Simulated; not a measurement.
Reaction (hydrogenolysis of a C–C bond): `CCCC(C)O` + H₂ → `CCC(C)O` + CH₄

Calculated with an electronic-structure code (gas phase, PBE0-D4/def2-TZVP geometries, no zero-point term in ΔE). CCSD(T)/CBS is the MP2 limit (def2-TZVPP, def2-QZVPP) plus CCSD(T) − MP2 in def2-TZVPP, frozen cores. This one scheme is used for every species. One conformer a species, not always the lowest.

| level | ΔE (eV) |
| --- | --- |
| HF/def2-SVP | -0.93 |
| SCS-MP2/def2-TZVPP | -0.73 |

(1) What does CCSD(T)/CBS give? (Best estimate.)

Largest T1 diagnostic among the species: 0.009.

Results:

(1) The calculation gave: -0.71 eV. The listed levels differ from it by -0.22, -0.02 eV.

The D4 term adds +0.08 eV with B3LYP and +0.05 eV with PBE0; it sums over pairs of atoms, weighted by their polarisabilities, and B3LYP, whose exchange is more repulsive, gets the larger term. Leaving LDA and LC-ωPBE aside and taking each functional with its dispersion term where it has one, the values, not all of them listed here, spread over 0.14 eV, from B97M-V to revPBE-D4. LDA lies +0.09 eV from PBE without D4. In def2-TZVPP, CCSD(T) changes the Hartree–Fock value by +0.19 eV (the triples alone add +0.04 eV) and MP2 changes it by +0.22 eV.

B3LYP here is the variant with VWN-RPA as its local correlation; programs differ in this.

CCSD(T)/CBS has its own doubt, a few kJ/mol and more with outer-core shells, so smaller differences from it don't rank the levels.

Wall-clock times of runs on species here (2 to 18 atoms): revPBE-D4/def2-TZVPP single point (4 runs), 0.1 to 1.9 s each on 2 to 4 threads, plus one NVIDIA H100 GPU for one of the runs; MP2/def2-QZVPP single point (2 runs), 4.9 to 21 s each on 2 to 4 threads, plus one NVIDIA H100 GPU for one of the runs. They ran on AMD EPYC 7R13 or Intel Xeon 6975P-C (where recorded). Some hosts and some GPUs were shared with other jobs. The program was a development build.
